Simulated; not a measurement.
hcp Zn was calculated with PBE-D3(BJ) (plane waves, PAW).

Numerical settings: plane-wave cutoff 520 eV, 24×24×12 k mesh (along the axes of the cell as run), Fermi–Dirac smearing 0.05 eV, scalar-relativistic PAW data made under PBE.

Properties against volume:

Shape and atoms are relaxed at each volume.

```csv
V (Å³/atom),P (GPa),c (Å),a (Å)
13.729,2.47,4.571,2.634
14.015,1.61,4.785,2.601
14.301,0.00,4.854,2.608
14.587,-1.51,4.910,2.619
14.873,-2.85,4.964,2.630
```

Note: at the smallest volume the cell relaxed to a much lower c/a than at the others, so a is longer there despite the compression. The five points therefore don't form one smooth series in shape, and this jump shouldn't be read as the measured behaviour of zinc.

The program is a first-principles code.
